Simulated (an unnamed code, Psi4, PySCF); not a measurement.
System: disulfane, H2S2 (charge 0, singlet). SMILES: SS
Coordinates optimised at B3LYP-D3(BJ)/def2-TZVP (unnamed code):
```xyz
4

S     -0.9222     0.0561     0.4718
S      0.9228     0.0543    -0.4709
H     -1.5351    -0.8736    -0.2871
H      1.5259    -0.8942     0.2724
```
Charge 0, spin multiplicity 1.

wB97X-D/6-31G* beside other levels, property by property. Set-up: frozen cores in correlated levels; atomisation electronic, to ground-state atoms; each state is the SCF solution reached for its charge and spin; UHF or UKS for open shells; 6-31G* and kin with 6d, 5d where marked; no dispersion term unless named; non-relativistic; spin-orbit terms left out. CBS marks a two-point X^-3 extrapolation of the correlation energy; Hartree-Fock from the larger set. [CCSD(T)-MP2]/basis is that difference in the basis named. First-principles rows: single points at B3LYP-D3(BJ) geometries (unnamed code), with unscaled harmonic terms from B3LYP/6-31G* at its own minima, enthalpies of formation by atomisation with measured atoms. Levels can end on unlike triplets.

Coupled cluster (unnamed code) is a level with limits of its own, used here on species with T1 under 0.025 (0.045 for open shells) and stable references: (a) RI-MP2/CBS(aug-cc-pV(T+d)Z,aug-cc-pV(Q+d)Z)+[CCSD(T)-MP2]/aug-cc-pV(T+d)Z; (b) CCSD(T)/CBS(def2-TZVPPD,def2-QZVPPD).

```csv
property,wB97X-D/6-31G* (Psi4),M06-2X/def2-TZVPD (PySCF),wB97M-V/def2-TZVPD (unnamed code),wB97X-V/def2-TZVPD (unnamed code),to compare with
enthalpy of formation at 298 K (kcal/mol),14.4,3.1,-0.7,0.2,2.4 coupled cluster (b)
"S-S bond dissociation enthalpy at 298 K, to [SH] (HS) + [SH] (HS) (kcal/mol)",58.6,64.7,65.6,64.4,64.8 coupled cluster (b)
"vertical triplet-singlet gap, E(triplet) - E(singlet) (eV)",4.25,4.23,4.27,4.30,4.30 coupled cluster (a)
"proton affinity at S (heteroatom site), enthalpy at 298 K, to S[SH2+] (kcal/mol)",170.2,171.7,171.4,174.7,173.3 coupled cluster (b)
"H-S bond dissociation enthalpy at 298 K, to [S]S (HS2) + H atom (kcal/mol)",70.5,72.4,73.6,72.8,74.0 coupled cluster (b)
vertical ionisation energy to the doublet (eV),10.15,10.13,10.06,10.10,10.18 coupled cluster (a)
atomisation energy (kcal/mol),230.2,241.6,245.4,244.5,242.3 coupled cluster (b)
```

As the rows show:
- enthalpy of formation at 298 K: wB97X-D/6-31G* lies 12.0 kcal/mol above coupled cluster.
- S-S bond dissociation enthalpy at 298 K, to [SH] (HS) + [SH] (HS): wB97X-D/6-31G* lies 6.2 kcal/mol below coupled cluster.
- vertical triplet-singlet gap, E(triplet) - E(singlet): wB97X-D/6-31G* lies 0.05 eV below coupled cluster.
- proton affinity at S (heteroatom site), enthalpy at 298 K, to S[SH2+]: wB97X-D/6-31G* lies 3.1 kcal/mol below coupled cluster.
- H-S bond dissociation enthalpy at 298 K, to [S]S (HS2) + H atom: wB97X-D/6-31G* lies 3.5 kcal/mol below coupled cluster.
- vertical ionisation energy to the doublet: wB97X-D/6-31G* lies 0.03 eV below coupled cluster.
- atomisation energy: wB97X-D/6-31G* lies 12.1 kcal/mol below coupled cluster.

The properties are those with a value to compare with, at most eight drawn at random. No case is left out for the size of its miss. Left out are saddle points of the reference geometry, anions that the best level run finds unbound, excited spin states, species near biochemistry, cases with under five habitual levels, runs that failed or whose electronic state is in doubt, and table entries that another table contradicts.
